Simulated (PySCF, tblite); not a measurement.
C₃H₉O₂P.
Numbering: `[CH3:1][O:2][CH2:3][P@H:4]([CH3:5])=[O:6]` (hydrogens: H7, H8, H9 on C1; H10, H11 on C3; H12 on P4; H13, H14, H15 on C5)

Computed with GFN2-xTB (tblite), gas phase: Langevin dynamics at 600 K from the optimised GFN2-xTB geometry, time step 0.5 fs, friction 0.01 fs⁻¹, 2000 steps. Over the second half of the run the saved frames average 662 K.

Frame at 250 fs, instantaneous temperature 561 K:
```
atom  x, y, z in Å
C1      2.000   -0.674    0.156
O2      1.244   -0.618   -1.121
C3     -0.108   -0.577   -1.129
P4     -0.954    0.667    0.025
C5     -2.667    0.682   -0.699
O6     -0.455    2.009    0.118
H7      3.029   -0.930   -0.258
H8      2.067    0.319    0.570
H9      1.803   -1.524    0.732
H10    -0.456   -1.661   -0.969
H11    -0.441   -0.297   -2.129
H12    -0.892   -0.114    1.173
H13    -3.221    0.115    0.054
H14    -2.947    1.678   -0.875
H15    -2.555   -0.025   -1.488
```

Frame at 425 fs, instantaneous temperature 541 K:
```
atom  x, y, z in Å
C1      1.935   -1.205    0.252
O2      1.597   -0.419   -0.962
C3      0.295   -0.091   -1.311
P4     -0.765    0.413    0.137
C5     -2.367    1.056   -0.382
O6     -0.168    1.096    1.210
H7      2.702   -0.671    0.760
H8      1.278   -1.204    1.122
H9      2.260   -2.156    0.012
H10    -0.229   -0.813   -2.030
H11     0.433    0.765   -1.909
H12    -1.250   -0.877    0.596
H13    -2.234    1.750   -1.201
H14    -3.046    0.158   -0.459
H15    -2.752    1.618    0.482
```

Frame at 625 fs, instantaneous temperature 657 K:
```
atom  x, y, z in Å
C1      1.779   -0.739    0.008
O2      1.196    0.294   -0.824
C3     -0.174    0.292   -1.138
P4     -1.056    0.994    0.328
C5     -2.547    1.528   -0.505
O6     -0.149    1.881    1.014
H7      2.767   -0.361    0.228
H8      1.273   -1.160    0.855
H9      1.935   -1.583   -0.621
H10    -0.387   -0.615   -1.687
H11    -0.173    1.059   -1.902
H12    -1.651   -0.223    0.876
H13    -2.654    2.459   -1.045
H14    -2.817    0.736   -1.240
H15    -3.215    1.595    0.407
```

Frame at 800 fs, instantaneous temperature 745 K:
```
atom  x, y, z in Å
C1      0.952   -1.091    1.235
O2      0.795   -0.983   -0.133
C3     -0.396   -0.384   -0.667
P4     -0.933    1.117    0.288
C5     -2.078    2.159   -0.841
O6      0.268    1.880    0.715
H7      2.054   -0.895    1.468
H8      0.315   -0.231    1.734
H9      0.634   -2.107    1.492
H10    -1.277   -0.921   -0.749
H11    -0.099    0.025   -1.677
H12    -1.766    0.490    1.282
H13    -1.266    2.658   -1.475
H14    -2.632    1.578   -1.508
H15    -2.684    2.687   -0.174
```

Frame at 1000 fs, instantaneous temperature 616 K:
```
atom  x, y, z in Å
C1     -0.087   -1.401    1.500
O2      0.742   -0.875    0.436
C3      0.057   -0.234   -0.537
P4     -0.378    1.407   -0.049
C5     -0.756    2.450   -1.494
O6      0.724    1.854    0.787
H7     -1.060   -1.498    1.098
H8      0.245   -2.449    1.547
H9      0.125   -0.817    2.407
H10    -0.767   -0.850   -1.049
H11     0.780   -0.017   -1.314
H12    -1.596    1.349    0.594
H13     0.144    2.949   -1.681
H14    -1.118    1.771   -2.338
H15    -1.339    3.307   -1.220
```

Task: What do single points at PBE0/pcSseg-1 (PySCF, gas phase) give on these frames?

Result: 
```
t (fs)  GFN2-xTB E above start (eV)  DFT E above lowest frame (eV)  HOMO (eV)  LUMO (eV)  dipole (D)
   250                         0.98                           0.20      -7.03       0.73        3.74
   425                         1.15                           0.34      -7.46       0.68        3.19
   625                         1.09                           0.17      -7.00       0.82        4.18
   800                         1.01                           0.16      -7.12       0.63        4.20
  1000                         0.89                           0.00      -7.11       1.04        4.53
```

The two levels order the frames alike by energy but for pairs within 0.08 eV at one level; measured from each level's lowest frame they differ by 0.11 eV at most. The HOMO–LUMO gap runs from 7.75 to 8.15 eV. These are instantaneous structures, not minima.

Task: And the isotropic GIAO shieldings (ppm) from the same runs?

Result: 
```csv
atom,250 fs,425 fs,625 fs,800 fs,1000 fs,mean,range
C1,125.5,132.7,131.3,118.9,123.5,126.4,13.8
O2,314.2,335.3,326.0,325.4,343.2,328.8,29.0
C3,105.3,115.8,115.0,112.0,118.6,113.3,13.3
P4,337.8,345.5,362.2,316.5,343.5,341.1,45.7
C5,174.4,166.9,167.2,165.2,172.6,169.3,9.2
O6,238.8,231.7,253.0,217.4,255.7,239.3,38.3
H7,27.0,28.5,28.1,26.3,29.4,27.9,3.1
H8,27.4,27.6,29.0,25.2,27.3,27.3,3.8
H9,28.9,29.6,29.2,27.2,26.8,28.3,2.8
H10,26.9,27.2,28.0,29.8,27.7,27.9,2.9
H11,27.6,28.3,28.0,27.1,28.1,27.8,1.2
H12,23.9,23.8,24.0,23.2,24.5,23.9,1.3
H13,30.5,30.1,30.1,28.6,31.5,30.2,2.9
H14,31.0,29.1,30.6,31.7,29.7,30.4,2.6
H15,31.5,29.6,28.9,30.3,30.1,30.1,2.6
```

The cost below is that of the whole dynamics run. Hardware: an Intel Xeon at 2.50 GHz with one thread, no GPU, on a shared host. Cost: 29 s, 0.18 GiB resident at most.
